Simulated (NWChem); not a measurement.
A series in which one site is exchanged, each optimised at PBE0/def2-SVP with NWChem, gas phase unless a solvent is named. This build's default masses of Se (78.918 u) and Br (79.917 u) are each other's, which moves their modes by up to 0.6 %.

A: BrC(C)=C (C3H5Br; site = Br)
B: C=C(F)C (C₃H₅F; site = F)
C: C=C(C)Cl (C₃H₅Cl; site = Cl)
D: C(C)=C (C3H6; site = H)

```csv
quantity,A,B,C,D
"orbital gap (eV), PBE0/def2-SVP",[?],7.89,7.37,7.93
"static polarisability, B3LYP/def2-SVPD (bohr³)",[?],40.2,53.4,40.1
"lowest singlet excitation, B3LYP/def2-SVPD, TDA (eV)",[?],6.61,6.41,6.87
"SMD solvation free energy in water, PBE0/def2-SVP (kcal/mol)",[?],0.8,0.5,1.3
```

**Question.** Complete the blanks.

**Answer.** 
- orbital gap (eV), PBE0/def2-SVP, A: 7.19
- static polarisability, B3LYP/def2-SVPD (bohr³), A: 61.1
- lowest singlet excitation, B3LYP/def2-SVPD, TDA (eV), A: 5.58
- SMD solvation free energy in water, PBE0/def2-SVP (kcal/mol), A: 0.0
